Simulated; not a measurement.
ZnGeN₂ (Pna2₁, No. 33), treated with HSE06 (plane waves, PAW).

Numerical settings: plane-wave cutoff 500 eV, 4×4×4 k mesh, gaussian smearing 0.02 eV, scalar-relativistic PAW data made under PBE.

Cell (relaxed with r²SCAN):

Space group Pna2₁ (No. 33); a = 5.447 Å, b = 6.425 Å, c = 5.188 Å, α = 90.00°, β = 90.00°, γ = 90.00°

```
atom  site  symmetry       x       y       z
----  ----  --------  ------  ------  ------
Zn      4a         1  0.4163  0.1246  0.4994
Ge      4a         1  0.0767  0.1254  0.0003
N       4a         1  0.0979  0.6403  0.3924
N       4a         1  0.0661  0.1101  0.3590
```

Estimate the band gap that the calculation returns.


* **band gap**: 3.25 eV (on the SCF k mesh)

Note: cell and atoms aren't relaxed at this level (largest force component 0.12 eV/Å).

Spin–orbit coupling is not included.

Computed values are for the static lattice.

Cost on a shared machine: roughly 9 core-minutes.
